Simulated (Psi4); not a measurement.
**[AlH4]− (SMILES [AlH4-]): r2SCAN/cc-pwCVQZ (density fitting, sweep point 8)**

Aim: the vertical ionisation energy of [AlH4]− at r2SCAN/cc-pwCVQZ (density fitting, sweep point 8), from 2 runs. The job is set up through a Python script.

The results are computed with Psi4 1.11.

## (1) The molecule

[AlH4]−: 5 atoms, total charge -1, spin state singlet. SMILES: `[AlH4-]`. Geometry: a GFN2-xTB relaxation, a rough one for these elements and not checked as a minimum.

Bond lengths: Al1–H2 1.628 Å, Al1–H3 1.628 Å, Al1–H4 1.628 Å, Al1–H5 1.627 Å. Angles: H2–Al1–H3 109.4°, H2–Al1–H4 109.5°, H2–Al1–H5 109.4°, H3–Al1–H4 109.5°, H3–Al1–H5 109.4°, H4–Al1–H5 109.6°.

## (2) A single-point energy at r2SCAN/cc-pwCVQZ (density fitting, sweep point 8)

Input file job.py:

```python
import psi4

psi4.set_memory(1600000000)
psi4.set_num_threads(1)
psi4.core.set_output_file('psi4.out', False)

molecule = psi4.geometry("""
-1 1
Al    -0.000020     0.000060    -0.001080
H      1.443510    -0.504270     0.556410
H     -1.182970    -0.604500     0.939130
H     -0.203840    -0.517130    -1.530710
H     -0.056670     1.625850     0.036250
symmetry c1
""")

psi4.set_options({
    'reference': 'rks',
    'puream': True,
    'scf_type': 'df',
    'dft_radial_points': 99,
    'dft_spherical_points': 590,
})

E, wfn = psi4.energy('r2scan/cc-pwCVQZ', return_wfn=True)
print(f'r2scan/cc-pwCVQZ energy: {E:.10f} Eh')
```

Started as:

```console
python job.py
```

psi4.out:

```text
[...]
  Running in c1 symmetry.
[...]
  Nuclear repulsion =   18.102884358391940
[...]
  Multiplicity = 1
[...]
  Nalpha       = 9
  Nbeta        = 9
[...]
    Number of basis functions: 229
[...]
   @DF-RKS iter   1:  -244.71634437246797   -4.10132e-01   1.69512e-03 ADIIS/DIIS
[...]
   @DF-RKS iter   7:  -244.82747520861085   -2.59625e-08   8.64743e-08 DIIS
[...]
    Orbital Energies [Eh]
    ---------------------
    Doubly Occupied:
       1A    -55.485808     2A     -3.802402     3A     -2.339433
       4A     -2.339429     5A     -2.339423     6A     -0.174547
       7A     -0.051792     8A     -0.051629     9A     -0.051539
[...]
  @DF-RKS Final Energy:  -244.82747520861085
   => Energetics <=
    Nuclear Repulsion Energy =             18.1028843583919397
    One-Electron Energy =                -379.6167846247523130
    Two-Electron Energy =                 136.9548959559520256
    DFT Exchange-Correlation Energy =     -20.2684708982024695
    Empirical Dispersion Energy =           0.0000000000000000
    VV10 Nonlocal Energy =                  0.0000000000000000
    Total Energy =                       -244.8274752086108492
[...]
 Multipole Moments:
 ------------------------------------------------------------------------------------
     Multipole            Electronic (a.u.)      Nuclear  (a.u.)        Total (a.u.)
 ------------------------------------------------------------------------------------
 L = 1.  Multiply by 2.5417464519 to convert [e a0] to [Debye]
 Dipole X            :         -0.0001730            0.0000930           -0.0000799
 Dipole Y            :          0.0006185           -0.0002453            0.0003733
 Dipole Z            :         -0.0081452            0.0045670           -0.0035782
 Magnitude           :                                                    0.0035985
[...]
```

On the terminal:

```text
r2scan/cc-pwCVQZ energy: -244.8274752086 Eh
```

Run time: 43 s. Hardware: 1 thread of Intel Xeon Platinum 8488C (Sapphire Rapids), shared host; peak memory 1.3 GiB.

## (3) Doublet neutral AlH4

Input file calc.py:

```python
import psi4

psi4.set_memory(1600000000)
psi4.set_num_threads(1)
psi4.set_output_file('psi4.out', False)

geom = psi4.geometry("""
0 2
Al    -0.000020     0.000060    -0.001080
H      1.443510    -0.504270     0.556410
H     -1.182970    -0.604500     0.939130
H     -0.203840    -0.517130    -1.530710
H     -0.056670     1.625850     0.036250
symmetry c1
""")

psi4.set_options(dict(reference='uks', puream=True, scf_type='df', dft_radial_points=99, dft_spherical_points=590, maxiter=150))

e_tot, wfn = psi4.energy("r2scan/cc-pwCVQZ", return_wfn=True)
print(f'total energy {e_tot:.8f} hartree = {e_tot * 27.211386:.5f} eV')
for k, v in sorted(psi4.core.scalar_variables().items()):
    print(f'{k:45s} {v:18.10f}')
```

Started as:

```console
python calc.py
```

psi4.out:

```text
[...]
  Running in c1 symmetry.
[...]
  Nuclear repulsion =   18.102884358391940
[...]
  Multiplicity = 2
[...]
  Nalpha       = 9
  Nbeta        = 8
[...]
    Number of basis functions: 229
[...]
   @DF-UKS iter   1:  -244.61136451000721   -3.05152e-01   1.33411e-03 ADIIS/DIIS
[...]
   @DF-UKS iter  17:  -244.67048030842884   -6.54011e-08   8.77665e-07 DIIS
[...]
   @S^2 Observed:                7.656671598E-01
[...]
    Orbital Energies [Eh]
    ---------------------
    Alpha Occupied:
       1A    -55.746708     2A     -4.062395     3A     -2.602954
       4A     -2.598111     5A     -2.598107     6A     -0.432132
       7A     -0.315310     8A     -0.308252     9A     -0.308168
    Alpha Virtual:
      10A      0.019168    11A      0.020477    12A      0.020584
      13A      0.051489    14A      0.087494    15A      0.096601
      16A      0.103090    17A      0.107626    18A      0.107658
      19A      0.130008    20A      0.251281    21A      0.251319
      22A      0.252392    23A      0.315577    24A      0.320441
      25A      0.320547    26A      0.367100    27A      0.389349
[...]
  @DF-UKS Final Energy:  -244.67048030842884
   => Energetics <=
    Nuclear Repulsion Energy =             18.1028843583919397
    One-Electron Energy =                -375.2187361166297705
    Two-Electron Energy =                 132.4530173648709308
    DFT Exchange-Correlation Energy =     -20.0076459150619073
    Empirical Dispersion Energy =           0.0000000000000000
    VV10 Nonlocal Energy =                  0.0000000000000000
    Total Energy =                       -244.6704803084288358
[...]
 Multipole Moments:
 ------------------------------------------------------------------------------------
     Multipole            Electronic (a.u.)      Nuclear  (a.u.)        Total (a.u.)
 ------------------------------------------------------------------------------------
 L = 1.  Multiply by 2.5417464519 to convert [e a0] to [Debye]
 Dipole X            :          0.0018676            0.0000930            0.0019607
 Dipole Y            :         -0.0016277           -0.0002453           -0.0018729
 Dipole Z            :         -0.0021178            0.0045670            0.0024493
 Magnitude           :                                                    0.0036539
[...]
```

The script printed:

```text
total energy -244.67048031 hartree = -6657.82288 eV
CURRENT ENERGY                                   -244.6704803084
CURRENT REFERENCE ENERGY                         -244.6704803084
DD SOLVATION ENERGY                                 0.0000000000
DFT FUNCTIONAL TOTAL ENERGY                      -244.6704803084
DFT TOTAL ENERGY                                 -244.6704803084
DFT VV10 ENERGY                                     0.0000000000
DFT XC ENERGY                                     -20.0076459151
GRID ELECTRONS ALPHA                                8.9999999780
GRID ELECTRONS BETA                                 7.9999999886
GRID ELECTRONS TOTAL                               16.9999999666
NUCLEAR REPULSION ENERGY                           18.1028843584
ONE-ELECTRON ENERGY                              -375.2187361166
PCM POLARIZATION ENERGY                             0.0000000000
PE ENERGY                                           0.0000000000
SCF ITERATION ENERGY                             -244.6704803084
SCF ITERATIONS                                     17.0000000000
SCF TOTAL ENERGY                                 -244.6704803084
TWO-ELECTRON ENERGY                               132.4530173649
XC GRID RADIAL POINTS                              99.0000000000
XC GRID SPHERICAL POINTS                          590.0000000000
XC GRID TOTAL POINTS                           281884.0000000000
```

It took 2.4 min on 1 thread of Intel Xeon Platinum 8488C (Sapphire Rapids), shared host; peak memory 1.3 GiB.

## (4) Summary of results

At r2SCAN/cc-pwCVQZ (density fitting, sweep point 8):

| quantity | value |
| --- | --- |
| singlet [AlH4]−: total energy | -244.82748 Eh |
| singlet [AlH4]−: HOMO energy | -1.40 eV |
| singlet [AlH4]−: LUMO energy | 5.50 eV |
| singlet [AlH4]−: HOMO–LUMO gap (to an unbound level, set by the basis) | 6.91 eV |
| doublet neutral AlH4: total energy | -244.67048 Eh |
| doublet neutral AlH4: dipole moment | 0.01 D |
| doublet neutral AlH4: HOMO energy (highest over α and β) | -7.48 eV |
| doublet neutral AlH4: LUMO energy (lowest over α and β) | -7.20 eV |
| doublet neutral AlH4: ⟨S²⟩ | 0.766 |
| vertical detachment energy (to the doublet neutral) | 4.272 eV |

**Reading.** The vertical ionisation energy comes to 4.27 eV (412 kJ/mol). The negative HOMO energy of the first species, 1.40 eV, lies 2.87 eV below that difference.
